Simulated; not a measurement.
**How far a parabola holds: energy against volume of zinc-blende MgTe (metastable phase)**

Results of r²SCAN (PAW) for zinc-blende MgTe (metastable phase). Settings: plane-wave cutoff 560 eV, 10×10×10 k mesh, Fermi–Dirac smearing 0.01 eV, scalar-relativistic PAW data made under PBE. The cell has no free parameter but its volume, all volumes share cutoff and mesh, and the runs aren't spin-polarised. Energies are free energies at the run's smearing, counted from the lowest row; static lattice.

```
V (Å³/atom)  E (meV/atom)
-----------  ------------
32.428               6.80
33.104               1.65
33.779               0.00
34.455               1.52
35.131               5.89
35.806                  ?
```

Q: Using a parabola, estimate the missing E at V = 35.806 from the other rows, showing the fit.

A: With u = V - 33.8, the rows have u = -1.3720, -0.6960, -0.0210, 0.6550, 1.3310. Least squares gives E = -0.005 - 0.1462·u + 3.4738·u². Residuals (row less fit): 0.065, -0.130, 0.000, 0.130, -0.064; standard error 0.145 (degrees of freedom: 2). The fitted curve has its minimum at V = 33.8, where E = -0.01. Its curvature is d²E/dV² = 2 × 3.4738 meV/Å⁶, so B = V0·d²E/dV² × 0.1602 = 37.6 GPa. At the withheld row, u = 2.0060, so E = -0.005 - 0.1462 × 2.0060 + 3.4738 × 2.0060² = 13.680 meV/atom. The calculation gives 12.84 meV/atom, 0.840 meV/atom below the prediction (6.5 % of the range of E in the table). The row lies outside the fitted rows, so this is an extrapolation. From the scatter of the fitted rows alone, a prediction at this place has a standard error of 0.344 meV/atom, so the miss is 2.4 times that.

The residuals are curvature that a parabola lacks, not noise. A solid that stiffens under compression and softens on expansion lies above the parabola at the compressed end and under it at the expanded end, as this row does. A third-order Birch-Murnaghan fit to the whole scan has B0 = 37.5 GPa. Only scans are tabulated whose curvature falls smoothly with volume, and where the parabola meets the shown rows within 5 % of their range and misses the end by 0.1 meV or more.

Spin–orbit coupling is not included.

The program is a code for electronic structure.
